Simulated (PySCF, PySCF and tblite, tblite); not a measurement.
# C₄H₁₀N₂: a scan of pyramidal angle, part 2 of 4

PySCF and tblite. Atoms count from 0. Earlier steps stand in the parts before.

## (9) Shieldings, coordinate held at -28.8: PBE0/pcSseg-1

The job: settings as JSON, then the geometry in Å.

```
{"job": {"kind": "nmr", "xc": "PBE0", "basis": "pcSseg-1", "every": 1, "pop": false}, "charge": 0, "multiplicity": 1}
C     -1.861073     0.392309     0.496775
C     -0.636421     0.254037    -0.391348
C      0.134230    -1.079074    -0.186846
C      1.592244    -0.617881     0.048990
N      1.614641     0.771288    -0.364226
N      0.342958     1.327422    -0.134227
H     -2.600963    -0.362008     0.240343
H     -2.304826     1.376369     0.365269
H     -1.587464     0.269663     1.543816
H     -0.937128     0.348430    -1.442456
H      0.056895    -1.712896    -1.069137
H     -0.253925    -1.630151     0.668248
H      2.324793    -1.206231    -0.500173
H      1.835262    -0.659542     1.117316
H      1.989950     0.985323    -1.278031
H      0.303017     1.578429     0.855309
```

Standard output:

```text
coarse grid: 12672 points
cycle   1  E = -267.4869020503  dE =  6.831e-01  |g| = 3.698e-01  |ddm| = 3.438e+00
cycle   2  E = -267.4926870855  dE = -5.785e-03  |g| = 3.487e-01  |ddm| = 7.029e-01
cycle   3  E = -267.5225603904  dE = -2.987e-02  |g| = 4.971e-02  |ddm| = 3.371e-01
cycle   4  E = -267.5230264387  dE = -4.660e-04  |g| = 1.196e-02  |ddm| = 4.876e-02
cycle   5  E = -267.5230501320  dE = -2.369e-05  |g| = 5.987e-03  |ddm| = 1.630e-02
cycle   6  E = -267.5230581342  dE = -8.002e-06  |g| = 7.146e-04  |ddm| = 5.671e-03
final grid: 120536 points
cycle   7  E = -267.5565710376  dE = -3.703e-05  |g| = 8.631e-03  |ddm| = 2.894e-02
cycle   8  E = -267.5565649883  dE =  6.049e-06  |g| = 1.007e-02  |ddm| = 1.640e-02
cycle   9  E = -267.5565899168  dE = -2.493e-05  |g| = 4.685e-04  |ddm| = 8.874e-03
cycle  10  E = -267.5565899572  dE = -4.046e-08  |g| = 1.703e-04  |ddm| = 5.023e-04
cycle  11  E = -267.5565899637  dE = -6.462e-09  |g| = 3.885e-05  |ddm| = 1.516e-04
cycle  12  E = -267.5565899640  dE = -3.319e-10  |g| = 6.932e-06  |ddm| = 4.381e-05
converged SCF energy = -267.5565899640

GIAO shielding tensors (ppm)
atom      isotropic    diamagn.    paramagn.     s11        s22        s33       span
  0 C      166.539     247.303     -80.765    151.580    161.068    186.967     35.387
  1 C      126.035     244.541    -118.507     89.494    127.311    161.299     71.805
  2 C      145.824     250.118    -104.295    107.312    157.110    173.048     65.736
  3 C      134.966     244.267    -109.301     97.527    134.512    172.858     75.331
  4 N      167.947     319.587    -151.640     83.329    170.608    249.903    166.574
  5 N      143.026     319.472    -176.446     76.814    145.280    206.986    130.172
  6 H       30.270      29.201       1.069     25.817     27.824     37.168     11.351
  7 H       30.306      28.995       1.311     25.490     27.878     37.550     12.060
  8 H       31.187      30.570       0.617     27.334     29.747     36.479      9.145
  9 H       28.669      31.365      -2.696     24.964     26.424     34.619      9.656
 10 H       29.663      31.394      -1.731     25.069     27.953     35.967     10.898
 11 H       30.519      31.905      -1.386     25.991     29.531     36.035     10.045
 12 H       28.564      29.197      -0.633     24.204     26.440     35.050     10.846
 13 H       28.790      29.369      -0.579     22.977     27.531     35.862     12.885
 14 H       28.838      32.710      -3.872     20.107     27.525     38.882     18.775
 15 H       29.527      33.485      -3.958     20.735     30.711     37.136     16.401
```

It took 27 s on 1 thread of Arm Neoverse N1, shared host; peak memory 0.74 GiB.

This run: HOMO -6.27 eV, LUMO 1.36 eV; dipole 1.60 D.

## (10) Shieldings, coordinate held at 37.2: PBE0/pcSseg-1

The job: settings as JSON, then the geometry in Å.

```
{"job": {"kind": "nmr", "xc": "PBE0", "basis": "pcSseg-1", "every": 1, "pop": false}, "charge": 0, "multiplicity": 1}
C     -1.890378     0.408955     0.478966
C     -0.673303     0.213363    -0.407135
C      0.111374    -1.097165    -0.120561
C      1.574428    -0.632256    -0.110008
N      1.499523     0.692251    -0.740283
N      0.302080     1.286899    -0.239776
H     -2.625634    -0.367015     0.282593
H     -2.340767     1.377749     0.279368
H     -1.612653     0.365408     1.531424
H     -0.970877     0.234684    -1.460695
H     -0.068370    -1.837668    -0.895856
H     -0.175710    -1.522903     0.840560
H      2.232120    -1.271519    -0.698413
H      1.956801    -0.585214     0.922045
H      2.283441     1.275490    -0.458316
H      0.388474     1.483506     0.767094
```

Standard output:

```text
coarse grid: 12672 points
cycle   1  E = -267.4812263407  dE =  6.763e-01  |g| = 3.878e-01  |ddm| = 3.443e+00
cycle   2  E = -267.4861492390  dE = -4.923e-03  |g| = 3.695e-01  |ddm| = 7.964e-01
cycle   3  E = -267.5197275498  dE = -3.358e-02  |g| = 5.612e-02  |ddm| = 3.919e-01
cycle   4  E = -267.5203184882  dE = -5.909e-04  |g| = 1.602e-02  |ddm| = 5.663e-02
cycle   5  E = -267.5203683433  dE = -4.986e-05  |g| = 6.083e-03  |ddm| = 2.003e-02
cycle   6  E = -267.5203764642  dE = -8.121e-06  |g| = 1.091e-03  |ddm| = 6.117e-03
final grid: 120536 points
cycle   7  E = -267.5538351064  dE = -3.831e-05  |g| = 8.999e-03  |ddm| = 2.924e-02
cycle   8  E = -267.5538276709  dE =  7.435e-06  |g| = 1.067e-02  |ddm| = 1.755e-02
cycle   9  E = -267.5538557724  dE = -2.810e-05  |g| = 5.786e-04  |ddm| = 9.559e-03
cycle  10  E = -267.5538558347  dE = -6.225e-08  |g| = 1.995e-04  |ddm| = 6.112e-04
cycle  11  E = -267.5538558434  dE = -8.737e-09  |g| = 4.533e-05  |ddm| = 1.810e-04
cycle  12  E = -267.5538558438  dE = -3.895e-10  |g| = 1.740e-05  |ddm| = 5.506e-05
converged SCF energy = -267.5538558438

GIAO shielding tensors (ppm)
atom      isotropic    diamagn.    paramagn.     s11        s22        s33       span
  0 C      166.852     246.679     -79.827    150.586    161.874    188.096     37.510
  1 C      129.463     243.943    -114.480     98.235    128.754    161.400     63.165
  2 C      149.172     249.436    -100.264    117.432    154.489    175.596     58.164
  3 C      133.946     245.575    -111.628    105.891    122.896    173.052     67.161
  4 N      154.731     316.277    -161.546     93.901    143.881    226.411    132.510
  5 N      137.202     319.676    -182.473     94.618    119.371    197.617    102.999
  6 H       30.318      28.900       1.418     26.070     27.838     37.047     10.977
  7 H       30.179      28.612       1.567     25.357     27.634     37.546     12.189
  8 H       31.169      30.396       0.773     27.302     29.673     36.533      9.231
  9 H       28.600      30.559      -1.959     25.013     25.874     34.914      9.901
 10 H       29.698      30.729      -1.031     25.139     27.533     36.421     11.283
 11 H       30.676      31.631      -0.956     26.278     29.797     35.951      9.673
 12 H       28.413      28.899      -0.486     24.132     25.892     35.216     11.084
 13 H       29.126      30.510      -1.384     23.667     27.908     35.802     12.135
 14 H       29.079      31.769      -2.690     20.658     28.162     38.419     17.761
 15 H       29.869      34.287      -4.418     22.207     31.277     36.122     13.915
```

Run time: 27 s. Hardware: 1 thread of Arm Neoverse N1, shared host; peak memory 0.74 GiB.

In short: HOMO -6.05 eV, LUMO 1.19 eV; dipole 2.18 D.

## (11) Shieldings, coordinate held at 14.6: PBE0/pcSseg-1

The job: settings as JSON, then the geometry in Å.

```
{"job": {"kind": "nmr", "xc": "PBE0", "basis": "pcSseg-1", "every": 1, "pop": false}, "charge": 0, "multiplicity": 1}
C     -1.950548     0.401775     0.380183
C     -0.637228     0.230920    -0.361214
C      0.131340    -1.063609     0.005480
C      1.606876    -0.672596    -0.187829
N      1.519614     0.735004    -0.499237
N      0.306498     1.310174    -0.084287
H     -2.634787    -0.400810     0.116657
H     -2.404472     1.353055     0.114452
H     -1.791450     0.382803     1.457403
H     -0.812409     0.248757    -1.442620
H     -0.162583    -1.900579    -0.622938
H     -0.065188    -1.326012     1.046112
H      2.072723    -1.199673    -1.025637
H      2.192778    -0.889891     0.722638
H      2.315974     1.330007    -0.614584
H      0.305100     1.476419     0.936969
```

Standard output:

```text
coarse grid: 12672 points
cycle   1  E = -267.4780668581  dE =  7.245e-01  |g| = 3.762e-01  |ddm| = 3.471e+00
cycle   2  E = -267.4808405272  dE = -2.774e-03  |g| = 3.736e-01  |ddm| = 7.716e-01
cycle   3  E = -267.5148280762  dE = -3.399e-02  |g| = 5.084e-02  |ddm| = 3.818e-01
cycle   4  E = -267.5152796702  dE = -4.516e-04  |g| = 1.724e-02  |ddm| = 5.367e-02
cycle   5  E = -267.5153375757  dE = -5.791e-05  |g| = 5.679e-03  |ddm| = 1.979e-02
cycle   6  E = -267.5153444352  dE = -6.860e-06  |g| = 1.006e-03  |ddm| = 5.671e-03
final grid: 120536 points
cycle   7  E = -267.5489311588  dE = -3.824e-05  |g| = 8.833e-03  |ddm| = 2.777e-02
cycle   8  E = -267.5489241019  dE =  7.057e-06  |g| = 1.045e-02  |ddm| = 1.723e-02
cycle   9  E = -267.5489509578  dE = -2.686e-05  |g| = 5.574e-04  |ddm| = 9.442e-03
cycle  10  E = -267.5489510164  dE = -5.867e-08  |g| = 1.994e-04  |ddm| = 6.164e-04
cycle  11  E = -267.5489510252  dE = -8.807e-09  |g| = 4.001e-05  |ddm| = 1.848e-04
cycle  12  E = -267.5489510255  dE = -2.946e-10  |g| = 1.639e-05  |ddm| = 5.724e-05
converged SCF energy = -267.5489510255

GIAO shielding tensors (ppm)
atom      isotropic    diamagn.    paramagn.     s11        s22        s33       span
  0 C      168.365     246.376     -78.012    151.608    164.127    189.359     37.750
  1 C      128.529     243.861    -115.332    102.357    124.017    159.213     56.855
  2 C      147.118     249.715    -102.597    118.077    148.551    174.727     56.650
  3 C      139.267     242.505    -103.237    113.505    131.886    172.411     58.907
  4 N      184.503     320.187    -135.684     96.429    182.452    274.630    178.201
  5 N      147.297     318.232    -170.936    107.116    137.181    197.593     90.476
  6 H       30.403      28.843       1.560     26.096     28.053     37.061     10.965
  7 H       30.190      28.448       1.742     25.399     27.592     37.578     12.179
  8 H       31.168      30.135       1.034     27.246     29.467     36.792      9.546
  9 H       28.821      30.604      -1.783     25.511     25.907     35.045      9.534
 10 H       29.687      30.716      -1.029     25.523     27.454     36.085     10.562
 11 H       30.667      31.682      -1.015     25.885     30.108     36.008     10.123
 12 H       28.307      28.537      -0.230     23.378     25.963     35.579     12.201
 13 H       28.391      28.804      -0.413     23.369     26.369     35.434     12.065
 14 H       29.418      32.702      -3.284     20.166     28.088     40.000     19.833
 15 H       29.474      33.513      -4.039     21.292     30.530     36.600     15.307
```

Run time: 28 s. Hardware: 1 thread of Arm Neoverse N1, shared host; peak memory 0.73 GiB.

This run: HOMO -5.47 eV, LUMO 1.42 eV; dipole 1.46 D.

## (12) Shieldings, coordinate held at -14.9: PBE0/pcSseg-1

The job: settings as JSON, then the geometry in Å.

```
{"job": {"kind": "nmr", "xc": "PBE0", "basis": "pcSseg-1", "every": 1, "pop": false}, "charge": 0, "multiplicity": 1}
C     -1.952642     0.400264     0.357350
C     -0.616486     0.242691    -0.343536
C      0.137493    -1.055524     0.027832
C      1.618749    -0.670065    -0.158931
N      1.583492     0.766302    -0.304820
N      0.323652     1.314792    -0.006610
H     -2.621568    -0.407614     0.072105
H     -2.406985     1.348824     0.083580
H     -1.821767     0.376623     1.437824
H     -0.758529     0.278268    -1.431431
H     -0.156094    -1.892149    -0.601547
H     -0.065890    -1.315234     1.067855
H      2.050544    -1.146937    -1.045622
H      2.218886    -0.963046     0.713773
H      2.193522     1.277174    -0.911264
H      0.271879     1.475974     1.007158
```

Standard output:

```text
coarse grid: 12672 points
cycle   1  E = -267.4814346953  dE =  7.155e-01  |g| = 3.667e-01  |ddm| = 3.457e+00
cycle   2  E = -267.4847181261  dE = -3.283e-03  |g| = 3.628e-01  |ddm| = 6.981e-01
cycle   3  E = -267.5168094477  dE = -3.209e-02  |g| = 4.666e-02  |ddm| = 3.454e-01
cycle   4  E = -267.5171882419  dE = -3.788e-04  |g| = 1.517e-02  |ddm| = 4.744e-02
cycle   5  E = -267.5172310067  dE = -4.276e-05  |g| = 5.689e-03  |ddm| = 1.751e-02
cycle   6  E = -267.5172379851  dE = -6.978e-06  |g| = 7.949e-04  |ddm| = 5.303e-03
final grid: 120536 points
cycle   7  E = -267.5507546193  dE = -3.979e-05  |g| = 8.752e-03  |ddm| = 2.777e-02
cycle   8  E = -267.5507482204  dE =  6.399e-06  |g| = 1.024e-02  |ddm| = 1.677e-02
cycle   9  E = -267.5507741030  dE = -2.588e-05  |g| = 5.106e-04  |ddm| = 9.068e-03
cycle  10  E = -267.5507741524  dE = -4.932e-08  |g| = 1.886e-04  |ddm| = 5.697e-04
cycle  11  E = -267.5507741604  dE = -7.991e-09  |g| = 3.795e-05  |ddm| = 1.641e-04
cycle  12  E = -267.5507741606  dE = -2.918e-10  |g| = 1.239e-05  |ddm| = 4.877e-05
converged SCF energy = -267.5507741606

GIAO shielding tensors (ppm)
atom      isotropic    diamagn.    paramagn.     s11        s22        s33       span
  0 C      168.640     246.404     -77.765    151.465    165.285    189.168     37.703
  1 C      127.005     244.402    -117.397    100.342    123.727    156.946     56.604
  2 C      145.150     249.586    -104.435    112.464    147.902    175.085     62.621
  3 C      138.710     242.533    -103.823    106.536    136.932    172.661     66.125
  4 N      190.262     321.279    -131.018     89.839    195.957    284.989    195.150
  5 N      146.799     318.370    -171.571     94.021    142.748    203.627    109.606
  6 H       30.377      28.961       1.417     25.970     28.119     37.043     11.073
  7 H       30.230      28.562       1.668     25.469     27.616     37.606     12.137
  8 H       31.233      30.164       1.069     27.340     29.489     36.871      9.531
  9 H       28.995      30.994      -1.999     25.719     26.308     34.957      9.238
 10 H       29.627      30.909      -1.282     25.504     27.608     35.770     10.266
 11 H       30.563      31.782      -1.219     25.793     29.984     35.912     10.119
 12 H       28.380      29.004      -0.624     23.601     26.220     35.317     11.716
 13 H       28.213      28.420      -0.207     22.894     26.317     35.429     12.536
 14 H       29.143      33.064      -3.921     19.762     27.788     39.878     20.117
 15 H       29.283      33.426      -4.143     20.544     30.391     36.915     16.371
```

Wall time 27 s (1 thread of Arm Neoverse N1, shared host); peak memory 0.74 GiB.

Key values: HOMO -5.59 eV, LUMO 1.43 eV; dipole 1.20 D.

## (13) Shieldings, coordinate held at -38.2: PBE0/pcSseg-1

The job: settings as JSON, then the geometry in Å.

```
{"job": {"kind": "nmr", "xc": "PBE0", "basis": "pcSseg-1", "every": 1, "pop": false}, "charge": 0, "multiplicity": 1}
C     -1.853296     0.393707     0.488639
C     -0.617427     0.267574    -0.385181
C      0.147827    -1.068734    -0.195516
C      1.595767    -0.607623     0.068313
N      1.649410     0.795478    -0.347697
N      0.358903     1.330645    -0.097879
H     -2.584598    -0.363603     0.216595
H     -2.300083     1.376467     0.358513
H     -1.592344     0.265657     1.538339
H     -0.904749     0.382830    -1.438942
H      0.084200    -1.687655    -1.089488
H     -0.250598    -1.634492     0.645036
H      2.342520    -1.195622    -0.461671
H      1.820112    -0.639783     1.139428
H      1.797975     0.851375    -1.354771
H      0.324652     1.562110     0.895033
```

Standard output:

```text
coarse grid: 12672 points
cycle   1  E = -267.4903364866  dE =  6.648e-01  |g| = 3.710e-01  |ddm| = 3.427e+00
cycle   2  E = -267.4977674307  dE = -7.431e-03  |g| = 3.375e-01  |ddm| = 6.876e-01
cycle   3  E = -267.5257946302  dE = -2.803e-02  |g| = 5.185e-02  |ddm| = 3.242e-01
cycle   4  E = -267.5263218844  dE = -5.273e-04  |g| = 1.143e-02  |ddm| = 5.168e-02
cycle   5  E = -267.5263420001  dE = -2.012e-05  |g| = 6.375e-03  |ddm| = 1.577e-02
cycle   6  E = -267.5263508152  dE = -8.815e-06  |g| = 8.501e-04  |ddm| = 5.599e-03
final grid: 120536 points
cycle   7  E = -267.5593724945  dE = -3.835e-05  |g| = 8.552e-03  |ddm| = 3.011e-02
cycle   8  E = -267.5593667841  dE =  5.710e-06  |g| = 9.942e-03  |ddm| = 1.614e-02
cycle   9  E = -267.5593909826  dE = -2.420e-05  |g| = 4.487e-04  |ddm| = 8.691e-03
cycle  10  E = -267.5593910193  dE = -3.664e-08  |g| = 1.675e-04  |ddm| = 4.781e-04
cycle  11  E = -267.5593910254  dE = -6.104e-09  |g| = 4.099e-05  |ddm| = 1.455e-04
cycle  12  E = -267.5593910257  dE = -3.512e-10  |g| = 9.804e-06  |ddm| = 4.394e-05
converged SCF energy = -267.5593910257

GIAO shielding tensors (ppm)
atom      isotropic    diamagn.    paramagn.     s11        s22        s33       span
  0 C      166.339     247.151     -80.812    151.300    160.921    186.796     35.495
  1 C      125.629     245.302    -119.673     88.565    126.385    161.937     73.372
  2 C      147.113     250.554    -103.441    110.248    157.702    173.389     63.141
  3 C      132.486     245.487    -113.002     93.215    132.056    172.186     78.971
  4 N      150.699     318.513    -167.813     75.612    154.148    222.338    146.726
  5 N      139.948     319.814    -179.867     73.045    140.871    205.926    132.881
  6 H       30.220      29.257       0.964     25.727     27.802     37.133     11.406
  7 H       30.216      29.001       1.215     25.449     27.792     37.406     11.957
  8 H       31.162      30.613       0.549     27.320     29.695     36.470      9.149
  9 H       28.688      31.647      -2.959     25.004     26.398     34.662      9.658
 10 H       29.794      31.648      -1.853     25.250     27.949     36.184     10.934
 11 H       30.491      32.070      -1.579     26.008     29.463     36.000      9.992
 12 H       28.624      29.481      -0.857     24.162     26.624     35.087     10.925
 13 H       29.035      29.807      -0.772     23.549     27.702     35.853     12.304
 14 H       29.140      32.435      -3.295     20.641     28.348     38.431     17.789
 15 H       29.768      33.668      -3.900     21.477     30.727     37.099     15.622
```

Wall time 28 s (1 thread of Arm Neoverse N1, shared host); peak memory 0.74 GiB.

In short: HOMO -6.81 eV, LUMO 1.28 eV; dipole 2.00 D.

(Continued in part 3 of 4.)
